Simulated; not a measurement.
Input (CCSD(T,core; 1s of Na to Cl frozen)/cc-pwCVTZ):
A basis named .json is the Basis Set Exchange file of that set.

Input:
```yaml
crystal:
  periodic: [false, false, false]
  atoms:
    - {symbol: S, position_ang: [-0.00000000, -0.00000000, -1.55270754]}
    - {symbol: C, position_ang: [0.00000000, 0.00000000, 0.00000000]}
    - {symbol: S, position_ang: [0.00000000, 0.00000000, 1.55270754]}
basis:
  gaussian:
    orbitals: cc-pwCVTZ.json
magnetization: {spin_polarized: false}
correlation: {method: ccsd_t, frozen_orbitals: {C: 0, S: 1}}
```

End of the output:

```
integrals: 0.43 GiB planned
961 factors; integrals over basis functions are off by at most 1.3e-3 eV
mean field: 0.51 GiB planned
mean field evaluation 1: about -22665.2546 eV, gradient 1.3e1 eV
mean field evaluation 2: about -22665.6817 eV, gradient 1.4e1 eV
mean field evaluation 4: about -22666.3180 eV, gradient 3.0e0 eV
mean field evaluation 8: about -22666.3486 eV, gradient 1.1e-1 eV
mean field evaluation 16: about -22665.6597 eV, gradient 7.9e0 eV
mean field -22666.34863988 eV, -832.9729487127 hartree, gradient 5.8e-6 eV, S^2 0.000000; 0 other end points of the search recorded, 0 dependent functions left out
2 core orbitals not correlated
reference -22666.34863988 eV, -832.9729487127 hartree; 17, 17 occupied and 142, 142 virtual orbitals, 961 factors
second order -29.50265124 eV of doubles, -0.00000000 eV of singles
coupled cluster: 0.91 GiB planned
cycle   1  -29.00216439 eV  change    5.0e-1 eV  update   1.4e-1
cycle   2  -29.58285705 eV  change   -5.8e-1 eV  update   5.1e-2
cycle   3  -29.72375172 eV  change   -1.4e-1 eV  update   2.0e-2
cycle   4  -29.70376800 eV  change    2.0e-2 eV  update   6.0e-3
cycle   5  -29.70097793 eV  change    2.8e-3 eV  update   2.5e-3
cycle   6  -29.70190733 eV  change   -9.3e-4 eV  update   5.0e-4
cycle   7  -29.70162270 eV  change    2.8e-4 eV  update   1.3e-4
cycle   8  -29.70157832 eV  change    4.4e-5 eV  update   3.3e-5
cycle   9  -29.70158198 eV  change   -3.7e-6 eV  update   1.1e-5
perturbative correction -1.13922205 eV, -0.0418656380 hartree
Total energy: -22697.18944391 eV, -834.1063273559 hartree
```
